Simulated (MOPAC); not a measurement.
# AM1 run of C6H10 (1,5-hexadiene)

Aim: the vertical ionisation energy of C6H10 (1,5-hexadiene) at AM1, from 2 runs. 

The results are computed with MOPAC 23.2.5.

2 further runs of the same task are left out: 2 set aside as unsound or not needed.

### Step 1. The structure to begin with

C6H10: 16 atoms, total charge 0, spin state singlet. As SMILES, `C=CCCC=C`. The shape was relaxed beforehand at AM1. This is one conformer, not always the lowest.

Bond lengths: C1–C2 1.331 Å, C2–C3 1.484 Å, C3–C4 1.518 Å, C4–C5 1.483 Å, C5–C6 1.331 Å, C1–H7 1.098 Å, C1–H8 1.098 Å, C2–H9 1.103 Å, C3–H10 1.125 Å, C3–H11 1.123 Å, C4–H12 1.123 Å, C4–H13 1.125 Å, C5–H14 1.104 Å, C6–H15 1.098 Å, C6–H16 1.098 Å. Some angles: C1–C2–C3 123.9°, C2–C3–C4 112.6°, C3–C4–C5 112.2°, C4–C5–C6 124.0°, C1–C2–H9 121.0°, C3–C2–H9 115.0°, C2–C1–H7 122.8°, C2–C1–H8 122.2°, C2–C3–H10 108.3°, C2–C3–H11 110.6°.

### Step 2. Vibrational wavenumbers at AM1

c6h10.mop

```
AM1 FORCE THERMO THREADS=1 AUX(PRECISION=6)
C6H10

C 0.557344 1 -0.390049 1 2.570341 1
C 0.828835 1 0.248558 1 1.434519 1
C 1.039875 1 -0.431462 1 0.132977 1
C 0.409333 1 0.319467 1 -1.026143 1
C -1.072291 1 0.320905 1 -0.954562 1
C -1.867660 1 0.108180 1 -1.999975 1
H 0.446986 1 -1.480827 1 2.628310 1
H 0.426590 1 0.139573 1 3.522782 1
H 0.928224 1 1.346957 1 1.409099 1
H 2.147255 1 -0.508814 1 -0.050749 1
H 0.634828 1 -1.477924 1 0.164112 1
H 0.755847 1 -0.143763 1 -1.988782 1
H 0.770255 1 1.384723 1 -1.021616 1
H -1.485138 1 0.524730 1 0.048305 1
H -1.484682 1 -0.102355 1 -3.007096 1
H -2.961842 1 0.130797 1 -1.916701 1
```

Command:

```bash
$ mopac c6h10.mop
```

c6h10.out:

```text
MOPAC v23.2.5
AM1 CALCULATION RESULTS
[...]
           Empirical Formula: C6 H10  =    16 atoms
      MOLECULAR POINT GROUP   :   C1
[...]
 DIPOLE           X         Y         Z       TOTAL
 POINT-CHG.     0.136     0.047    -0.237     0.277
 HYBRID        -0.014    -0.037     0.015     0.042
 SUM            0.122     0.009    -0.222     0.253
          GRADIENT NORM =   0.02384
[...]
          ZERO POINT ENERGY      89.953 KCAL/MOL
[...]
 FREQUENCY            52.44         C  6 -- H 16         +12.4% (813.9%)      7.3%
[...]
 FREQUENCY            75.62         C  5 -- C  6         +24.3% (591.7%)      0.0%
[...]
 FREQUENCY          3180.07         C  6 -- H 15         +39.5% ( 64.1%)     98.0%
[...]
 FREQUENCY          3180.47         C  1 -- H  7         +37.9% ( 62.8%)     97.9%
[...]
 FREQUENCY          3215.20         C  1 -- H  8         +43.3% ( 65.2%)     96.2%
[...]
 FREQUENCY          3215.66         C  6 -- H 16         +43.6% ( 65.4%)     96.3%
[...]
   TEMP. (K)   PARTITION FUNCTION   H.O.F.    ENTHALPY  HEAT CAPACITY ENTROPY
                                   KCAL/MOL   CAL/MOLE    CAL/K/MOL  CAL/K/MOL
 298.00  VIB.     0.1117D+03                  2808.3277    19.0565    18.7956
         ROT.     0.1812D+06                   888.2803     2.9808    27.0410
         INT.     0.2025D+08                  3696.6080    22.0373    45.8366
         TRA.     0.7198D+27                  1480.4672     4.9680    39.1295
         TOT.                       18.358    5177.0752    27.0053    84.9661
 200.00  VIB.     0.2327D+02                  1296.2089    12.0732    12.7349
         ROT.     0.9965D+05                   596.1613     2.9808    25.8523
[...]
           FORCE CONSTANT IN CARTESIAN COORDINATES (Millidynes/A)
    ATOM   CHEMICAL       X               Y               Z
   NUMBER   SYMBOL  FORCE CONSTANT  FORCE CONSTANT  FORCE CONSTANT
      1       C       15.270927        8.881123        2.043565
      2       C       15.773711        9.481212        2.549201
      3       C        9.089593        9.066300        8.186238
      4       C        8.547275        8.163014        9.633510
      5       C        7.856164        6.800555       13.171165
      6       C        7.385787        6.483426       12.328444
      7       H        2.282009        4.148195        0.363313
      8       H        2.232198        4.206607        0.359193
      9       H        2.140427        4.295701        0.370320
     10       H        1.181191        0.847092        4.600067
[...]
 * JOB ENDED NORMALLY *
[...]
```

Wall time 0.4 s (1 thread of Arm Neoverse N1, shared host).

### Step 3. The doublet cation: the energy at AM1

job.mop

```
AM1 DISP UHF CHARGE=1 1SCF THREADS=1 AUX(PRECISION=6)
C6H10, AM1

C      0.557344 1    -0.390049 1     2.570341 1
C      0.828835 1     0.248558 1     1.434519 1
C      1.039875 1    -0.431462 1     0.132977 1
C      0.409333 1     0.319467 1    -1.026143 1
C     -1.072291 1     0.320905 1    -0.954562 1
C     -1.867660 1     0.108180 1    -1.999975 1
H      0.446986 1    -1.480827 1     2.628310 1
H      0.426590 1     0.139573 1     3.522782 1
H      0.928224 1     1.346957 1     1.409099 1
H      2.147255 1    -0.508814 1    -0.050749 1
H      0.634828 1    -1.477924 1     0.164112 1
H      0.755847 1    -0.143763 1    -1.988782 1
H      0.770255 1     1.384723 1    -1.021616 1
H     -1.485138 1     0.524730 1     0.048305 1
H     -1.484682 1    -0.102355 1    -3.007096 1
H     -2.961842 1     0.130797 1    -1.916701 1
```

Command:

```bash
$ mopac job.mop
```

job.out:

```text
MOPAC v23.2.5
AM1 CALCULATION RESULTS
[...]
           Empirical Formula: C6 H10  =    16 atoms
      MOLECULAR POINT GROUP   :   C1
[...]
     SCF FIELD WAS ACHIEVED
[...]
                              SUM =        238.34109 KCAL/MOL = FINAL HEAT OF FORMATION
          TOTAL ENERGY            =       -895.58010 EV
          ELECTRONIC ENERGY       =      -3701.80536 EV
          CORE-CORE REPULSION     =       2806.22526 EV
          COSMO AREA              =        144.41 SQUARE ANGSTROMS
          COSMO VOLUME            =        134.03 CUBIC ANGSTROMS
          IONIZATION POTENTIAL    =         13.793390 EV
          ALPHA SOMO LUMO (EV)    =        -13.914 -6.245
          BETA  SOMO LUMO (EV)    =        -13.793 -9.086
          NO. OF ALPHA ELECTRONS  =         17
          NO. OF BETA  ELECTRONS  =         16
          MOLECULAR WEIGHT        =         82.1450         POINT GROUP:  C1
[...]
                             CARTESIAN COORDINATES
   1    C        0.557344000    -0.390049000     2.570341000
   2    C        0.828835000     0.248558000     1.434519000
   3    C        1.039875000    -0.431462000     0.132977000
   4    C        0.409333000     0.319467000    -1.026143000
   5    C       -1.072291000     0.320905000    -0.954562000
   6    C       -1.867660000     0.108180000    -1.999975000
   7    H        0.446986000    -1.480827000     2.628310000
   8    H        0.426590000     0.139573000     3.522782000
   9    H        0.928224000     1.346957000     1.409099000
  10    H        2.147255000    -0.508814000    -0.050749000
  11    H        0.634828000    -1.477924000     0.164112000
  12    H        0.755847000    -0.143763000    -1.988782000
  13    H        0.770255000     1.384723000    -1.021616000
[...]
              NET ATOMIC CHARGES AND DIPOLE CONTRIBUTIONS
  ATOM NO.   TYPE          CHARGE      No. of ELECS.   s-Pop       p-Pop
    1          C           0.029417        3.9706     1.28346     2.68712
    2          C           0.094128        3.9059     1.26956     2.63631
    3          C          -0.203042        4.2030     1.22994     2.97310
    4          C          -0.124674        4.1247     1.21221     2.91246
    5          C          -0.224492        4.2245     1.22532     2.99917
    6          C          -0.126216        4.1262     1.25118     2.87504
    7          H           0.181442        0.8186     0.81856
    8          H           0.186945        0.8131     0.81306
    9          H           0.189520        0.8105     0.81048
   10          H           0.210406        0.7896     0.78959
   11          H           0.149498        0.8505     0.85050
   12          H           0.134505        0.8655     0.86550
[...]
 DIPOLE           X         Y         Z       TOTAL
 POINT-CHG.     2.895    -0.792     5.341     6.126
 HYBRID         0.114     0.021     0.326     0.346
 SUM            3.008    -0.771     5.667     6.462
[...]
                    (S**2)  =    0.760069
[...]
 * JOB ENDED NORMALLY *
[...]
```

Run time: 0.06 s. Hardware: 1 thread of Arm Neoverse N1, shared host.

### Step 4. Results

At AM1:

```
                                          quantity           value
                     run 2, AM1: heat of formation   18.4 kcal/mol
            run 2, AM1: lowest harmonic wavenumber         52 cm⁻¹
           run 2, AM1: highest harmonic wavenumber       3216 cm⁻¹
                     run 2, AM1: zero-point energy    376.4 kJ/mol
                      doublet cation: total energy    -32.91196 Eh
        doublet cation: HOMO energy (over α and β)       -13.79 eV
        doublet cation: LUMO energy (over α and β)        -9.09 eV
                 doublet cation: heat of formation  238.3 kcal/mol
                              doublet cation: ⟨S²⟩           0.760
vertical ionisation energy (to the doublet cation)        9.539 eV
```

In words: Removing an electron at fixed nuclei costs 9.54 eV (920 kJ/mol). All 42 modes (run 2, AM1) are real, so the shape is a minimum at this level.
